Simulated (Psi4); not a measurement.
# CH2Cl2 (dichloromethane): CCSD(T)/6-31G(d) (density fitting with cc-pvqz-jkfit, spherical functions, sweep point 5)

Aim: the vertical electron affinity of CH2Cl2 (dichloromethane) at CCSD(T)/6-31G* (density fitting with cc-pvqz-jkfit, spherical functions, sweep point 5), from 2 runs. Input form: a Python script.

The calculation is run with Psi4 1.11.

2 further runs of the same task are left out: 2 set aside as unsound or not needed.

## 1. The molecule

CH2Cl2 has 5 atoms, charge 0, and is taken as a singlet. As SMILES, `ClCCl`. The coordinates come from a PBE0-D4/def2-TZVP relaxation.

Bond lengths: Cl1–C2 1.762 Å, C2–Cl3 1.762 Å, C2–H4 1.086 Å, C2–H5 1.086 Å. Angles: Cl1–C2–Cl3 112.9°, Cl1–C2–H4 108.1°, Cl1–C2–H5 108.1°, Cl3–C2–H4 108.1°, Cl3–C2–H5 108.1°, H4–C2–H5 111.4°.

## 2. The energy at CCSD(T)/6-31G(d) (density fitting with cc-pvqz-jkfit, spherical functions, sweep point 5)

The input, run.py:

```python
import psi4

psi4.set_memory(1600000000)
psi4.set_num_threads(1)
psi4.core.set_output_file('psi4.out', False)

geom = psi4.geometry("""
0 1
Cl     3.08167088    -0.63999355     0.50145772
C     -0.19103241    -0.15622366     0.11884488
Cl    -0.89614592     2.42725872    -1.86092670
H     -0.99212511    -1.84569551    -0.72582491
H     -1.00232963     0.21467289     1.96646790
units au
symmetry c1
""")

options = {'puream': True, 'scf_type': 'df', 'num_frozen_docc': 11, 'df_basis_scf': 'cc-pvqz-jkfit'}
psi4.set_options(options)

e_tot, wfn = psi4.energy("ccsd(t)/6-31G*", molecule=geom, return_wfn=True)
print(f'ccsd(t)/6-31G* energy: {e_tot:.10f} Eh')
```

On the command line:

```bash
$ python run.py
```

psi4.out:

```text
=> Loading Basis Set <=

    Name: 6-31G*
    Role: ORBITAL
    Keyword: BASIS

         ---------------------------------------------------------
                                   SCF
                              RHF Reference
                        1 Threads,   1525 MiB Core
         ---------------------------------------------------------

  ==> Geometry <==

    Molecular point group: c1
    Full point group: C1

    Geometry (in Bohr), charge = 0, multiplicity = 1:

       Center              X                  Y                   Z               Mass
    ------------   -----------------  -----------------  -----------------  -----------------
         CL           2.222588480513    -1.342528222829     1.035832798126    34.968852682000
         C           -1.050114809487    -0.858758332829     0.653219958126    12.000000000000
         CL          -1.755228319487     1.724724047171    -1.326551621874    34.968852682000
         H           -1.851207509487    -2.548230182829    -0.191449831874     1.007825032230
         H           -1.861412029487    -0.487861782829     2.500842978126     1.007825032230

  Running in c1 symmetry.

  Rotational constants: A =      1.09208  B =      0.11056  C =      0.10237 [cm^-1]
  Rotational constants: A =  32739.87409  B =   3314.36717  C =   3068.97123 [MHz]
  Nuclear repulsion =  134.840211887905980

  Charge       = 0
  Multiplicity = 1
  Electrons    = 42
  Nalpha       = 21
  Nbeta        = 21

  ==> Algorithm <==

  SCF Algorithm Type is DF.
  DIIS enabled.
  MOM disabled.
  Fractional occupation disabled.
  Guess Type is SAD.
  Energy threshold   = 1.00e-08
  Density threshold  = 1.00e-08
  Integral threshold = 1.00e-12

  ==> Primary Basis <==

  Basis Set: 6-31G*
    Blend: 6-31G*
    Number of shells: 26
    Number of basis functions: 54
    Number of Cartesian functions: 57
    Spherical Harmonics?: true
    Max angular momentum: 2

   => Loading Basis Set <=

    Name: CC-PVQZ-JKFIT
    Role: JKFIT
    Keyword: DF_BASIS_SCF

  ==> Integral Setup <==

  DFHelper Memory: AOs need 0.013 GiB; user supplied 1.118 GiB.
  SCF_SUBTYPE=INCORE selected. In-core MEM_DF algorithm will be used.
  Using in-core AOs.

  ==> MemDFJK: Density-Fitted J/K Matrices <==

    J tasked:                   Yes
    K tasked:                   Yes
    wK tasked:                   No
    Memory [MiB]:              1144
    Algorithm:                 Core
    Schwarz Cutoff:           1E-12
    Mask sparsity (%):       1.8519
    Fitting Condition:        1E-10

   => Auxiliary Basis Set <=

  Basis Set: CC-PVQZ-JKFIT
    Blend: CC-PVQZ-JKFIT
    Number of shells: 134
    Number of basis functions: 504
    Number of Cartesian functions: 656
    Spherical Harmonics?: true
    Max angular momentum: 5

  Minimum eigenvalue in the overlap matrix is 1.6395311738E-02.
  Reciprocal condition number of the overlap matrix is 3.7335754135E-03.
    Using symmetric orthogonalization.

  ==> Pre-Iterations <==

  SCF Guess: Superposition of Atomic Densities via on-the-fly atomic UHF (no occupation information).

   -------------------------
    Irrep   Nso     Nmo
   -------------------------
     A         54      54
   -------------------------
    Total      54      54
   -------------------------

  ==> Iterations <==

                           Total Energy        Delta E     RMS |[F,P]|

   @DF-RHF iter SAD:  -957.73022357279183   -9.57730e+02   0.00000e+00
   @DF-RHF iter   1:  -957.94730554545322   -2.17082e-01   4.12635e-03 DIIS/ADIIS
   @DF-RHF iter   2:  -957.97412337990113   -2.68178e-02   2.11197e-03 DIIS/ADIIS
   @DF-RHF iter   3:  -957.98073283726956   -6.60946e-03   4.55197e-04 DIIS/ADIIS
   @DF-RHF iter   4:  -957.98130442474940   -5.71587e-04   8.27679e-05 DIIS
   @DF-RHF iter   5:  -957.98133239574724   -2.79710e-05   2.23266e-05 DIIS
   @DF-RHF iter   6:  -957.98133466397201   -2.26822e-06   5.86803e-06 DIIS
   @DF-RHF iter   7:  -957.98133479534636   -1.31374e-07   1.41438e-06 DIIS
   @DF-RHF iter   8:  -957.98133480257070   -7.22434e-09   1.80896e-07 DIIS
   @DF-RHF iter   9:  -957.98133480268359   -1.12891e-10   3.43530e-08 DIIS
   @DF-RHF iter  10:  -957.98133480268916   -5.57066e-12   1.21387e-08 DIIS
   @DF-RHF iter  11:  -957.98133480269098   -1.81899e-12   2.78252e-09 DIIS
  Energy and wave function converged.

  ==> Post-Iterations <==

    Orbital Energies [Eh]
    ---------------------

    Doubly Occupied:

       1A   -104.830493     2A   -104.830479     3A    -11.361755
       4A    -10.570483     5A    -10.570467     6A     -8.039062
       7A     -8.039052     8A     -8.035468     9A     -8.035467
      10A     -8.035360    11A     -8.035357    12A     -1.200292
      13A     -1.100332    14A     -0.898058    15A     -0.682018
      16A     -0.620981    17A     -0.589441    18A     -0.474025
      19A     -0.471020    20A     -0.448949    21A     -0.446533

    Virtual:

      22A      0.155385    23A      0.212182    24A      0.239371
      25A      0.259630    26A      0.525822    27A      0.580636
      28A      0.598153    29A      0.611999    30A      0.613799
      31A      0.647869    32A      0.661098    33A      0.704538
      34A      0.724844    35A      0.727120    36A      0.859389
      37A      1.052263    38A      1.069678    39A      1.081751
      40A      1.138877    41A      1.144585    42A      1.145110
      43A      1.157286    44A      1.167695    45A      1.237311
      46A      1.306408    47A      1.347787    48A      1.408743
      49A      1.575746    50A      1.988760    51A      2.026739
      52A      2.455928    53A      2.466297    54A      2.516253

    Final Occupation by Irrep:
              A
    DOCC [    21 ]
    NA   [    21 ]
    NB   [    21 ]

  @DF-RHF Final Energy:  -957.98133480269098

   => Energetics <=

    Nuclear Repulsion Energy =            134.8402118879059799
    One-Electron Energy =               -1591.0129105084811272
    Two-Electron Energy =                 498.1913638178841666
    Total Energy =                       -957.9813348026909807

Computation Completed

Properties will be evaluated at   0.000000,   0.000000,   0.000000 [a0]

Properties computed using the SCF density matrix

 Multipole Moments:

 ------------------------------------------------------------------------------------
     Multipole            Electronic (a.u.)      Nuclear  (a.u.)        Total (a.u.)
 ------------------------------------------------------------------------------------

 L = 1.  Multiply by 2.5417464519 to convert [e a0] to [Debye]
 Dipole X            :          1.5273959           -2.0681857           -0.5407898
 Dipole Y            :          1.2490626           -1.6913129           -0.4422503
 Dipole Z            :         -0.9500940            1.2864929            0.3363989
 Magnitude           :                                                    0.7753729

 ------------------------------------------------------------------------------------

	total time  =          3 seconds =       0.05 minutes
 MINTS: Wrapper to libmints.

   Calculation information:
      Number of threads:                 1
      Number of atoms:                   5
      Number of AO shells:              26
      Number of SO shells:              26
      Number of primitives:             77
      Number of atomic orbitals:        57
      Number of basis functions:        54

      Number of irreps:                  1
      Integral cutoff                 1.00e-12
      Number of functions per irrep: [  54 ]

 OEINTS: Overlap, kinetic, potential, dipole, and quadrupole integrals
         stored in file 35.

      Computing two-electron integrals...done
      Computed 1023466 non-zero two-electron integrals.
        Stored in file 33.

	Wfn Parameters:
	--------------------
	Wavefunction         = CCSD_T
	Number of irreps     = 1
	Number of MOs        = 54
	Number of active MOs = 43
	AO-Basis             = NONE
	Semicanonical        = false
	Reference            = RHF
	Print Level          = 1

	IRREP	# MOs	# FZDC	# DOCC	# SOCC	# VIRT	# FZVR
	-----	-----	------	------	------	------	------
	 A	   54	    11	    10	    0	    33	    0
	Transforming integrals...
	IWL integrals will be deleted.
	(OO|OO)...
	Presorting SO-basis two-electron integrals.
	Sorting File: SO Ints (nn|nn) nbuckets = 1
	Constructing frozen core operators
	Starting first half-transformation.
	Sorting half-transformed integrals.
	First half integral transformation complete.
	Starting second half-transformation.
	Two-electron integral transformation complete.
	(OO|OV)...
	Starting second half-transformation.
	Two-electron integral transformation complete.
	(OO|VV)...
	Starting second half-transformation.
	Two-electron integral transformation complete.
	(OV|OO)...
	Starting first half-transformation.
	Sorting half-transformed integrals.
	First half integral transformation complete.
	Starting second half-transformation.
	Two-electron integral transformation complete.
	(OV|OV)...
	Starting second half-transformation.
	Two-electron integral transformation complete.
	(OV|VV)...
	Starting second half-transformation.
	Two-electron integral transformation complete.
	(VV|OO)...
	Starting first half-transformation.
	Sorting half-transformed integrals.
	First half integral transformation complete.
	Starting second half-transformation.
	Two-electron integral transformation complete.
	(VV|OV)...
	Starting second half-transformation.
	Two-electron integral transformation complete.
	(VV|VV)...
	Starting second half-transformation.
	Two-electron integral transformation complete.
	Frozen core energy     =  -1020.45178488352906

	Size of irrep 0 of <ab|cd> integrals:      1.186 (MW) /      9.487 (MB)
	Total:                                     1.186 (MW) /      9.487 (MB)

	Size of irrep 0 of <ia|bc> integrals:      0.359 (MW) /      2.875 (MB)
	Total:                                     0.359 (MW) /      2.875 (MB)

	Size of irrep 0 of tijab amplitudes:       0.109 (MW) /      0.871 (MB)
	Total:                                     0.109 (MW) /      0.871 (MB)

	Nuclear Rep. energy          =    134.84021188790598
	SCF energy                   =   -957.98133480269098
	One-electron energy          =   -130.87623094432436
	Two-electron energy          =     58.50645115801839
	Reference energy             =   -957.98135278192899

	total time  =          1 seconds =       0.02 minutes
            **************************
            *                        *
            *        CCENERGY        *
            *                        *
            **************************

    Nuclear Rep. energy (wfn)     =  134.840211887905980
    SCF energy          (wfn)     = -957.981334802690981
    Reference energy    (file100) = -957.981352781928990

    Input parameters:
    -----------------
    Wave function   =     CCSD_T
    Reference wfn   =     RHF
    Brueckner       =     No
    Memory (Mbytes) =     1600.0
    Maxiter         =     50
    R_Convergence   =     1.0e-07
    E_Convergence   =     1.0e-06
    Restart         =     Yes
    DIIS            =     Yes
    AO Basis        =     NONE
    ABCD            =     NEW
    Cache Level     =     2
    Cache Type      =     LOW
    Print Level     =     1
    Num. of threads =     1
    # Amps to Print =     10
    Print MP2 Amps? =     No
    Analyze T2 Amps =     No
    Print Pair Ener =     No
    Local CC        =     No
    SCS-MP2         =     False
    SCSN-MP2        =     False
    SCS-CCSD        =     False

MP2 correlation energy -0.3862639983639437
                Solving CC Amplitude Equations
                ------------------------------
  Iter             Energy              RMS        T1Diag      D1Diag    New D1Diag    D2Diag
  ----     ---------------------    ---------   ----------  ----------  ----------   --------
     0        -0.386263998363944    0.000e+00    0.000000    0.000000    0.000000    0.128933
     1        -0.410506600126658    5.561e-02    0.006382    0.015908    0.015908    0.135982
     2        -0.420394810920333    1.763e-02    0.006704    0.016332    0.016332    0.142438
     3        -0.421703154117277    5.790e-03    0.007479    0.018704    0.018704    0.143879
     4        -0.421735657693844    1.384e-03    0.007561    0.019028    0.019028    0.144321
     5        -0.421755225150690    4.103e-04    0.007597    0.019180    0.019180    0.144409
     6        -0.421752991316169    1.170e-04    0.007608    0.019232    0.019232    0.144406
     7        -0.421752631577911    4.288e-05    0.007612    0.019249    0.019249    0.144402
     8        -0.421753059372973    1.405e-05    0.007614    0.019256    0.019256    0.144401
     9        -0.421752803703970    4.451e-06    0.007614    0.019258    0.019258    0.144400
    10        -0.421752792106771    1.295e-06    0.007614    0.019258    0.019258    0.144400
    11        -0.421752811370362    3.768e-07    0.007614    0.019258    0.019258    0.144400
    12        -0.421752822143621    1.453e-07    0.007614    0.019258    0.019258    0.144400
    13        -0.421752823769038    5.395e-08    0.007614    0.019258    0.019258    0.144400

    Iterations converged.

    Largest TIA Amplitudes:
              5  25        -0.0117232232
              8   1        -0.0107165238
              5   1         0.0100754227
              5  14         0.0088165486
              4  24        -0.0086917436
              4   0         0.0073437539
              4  17         0.0069042245
              3  16         0.0066789378
              4   2         0.0063819544
              4  19         0.0060263437

    Largest TIjAb Amplitudes:
      5   5   1   1        -0.0469892361
      4   4   0   0        -0.0341611845
      3   3   3   3        -0.0314527034
      5   5   0   0        -0.0281608114
      4   5   0   1        -0.0275554296
      5   4   1   0        -0.0275554296
      3   3  16  16        -0.0201915075
      6   6   8   8        -0.0193617204
      5   7   0   1         0.0190024972
      7   5   1   0         0.0190024972

    SCF energy       (wfn)                    = -957.981334802690981
    Reference energy (file100)                = -957.981352781928990

    Opposite-spin MP2 correlation energy      =   -0.287356737614914
    Same-spin MP2 correlation energy          =   -0.098907260749030
    Singles MP2 correlation energy            =   -0.000000000000000
    MP2 correlation energy                    =   -0.386263998363944
      * MP2 total energy                      = -958.367616780292906

    Opposite-spin CCSD correlation energy     =   -0.328448998877027
    Same-spin CCSD correlation energy         =   -0.093303824892011
    Singles CCSD correlation energy           =    0.000000000000000
    CCSD correlation energy                   =   -0.421752823769038
      * CCSD total energy                     = -958.403105605697988

            **************************
            *                        *
            *        CCTRIPLES       *
            *                        *
            **************************

    Wave function   =    CCSD_T
    Reference wfn   =      RHF

    Nuclear Rep. energy (wfn)                =  134.840211887905980
    SCF energy          (wfn)                = -957.981334802690981
    Reference energy    (file100)            = -957.981352781928990
    CCSD energy         (file100)            =   -0.421752823769038
    Total CCSD energy   (file100)            = -958.403105605697988

    Number of ijk index combinations:              220
    Approx. words needed per explicit thread:          143748
    Number of threads for explicit ijk threading:    1

    MKL num_threads set to 1 for explicit threading.

    (T) energy                                =   -0.011244042034662
      * CCSD(T) total energy                  = -958.414349647732706
```

On the terminal:

```text
ccsd(t)/6-31G* energy: -958.4143496477 Eh
```

It took 8.7 s on 1 thread of Intel Xeon at 2.70GHz, shared host; peak memory 0.24 GiB.

[end of part 1 of 2]
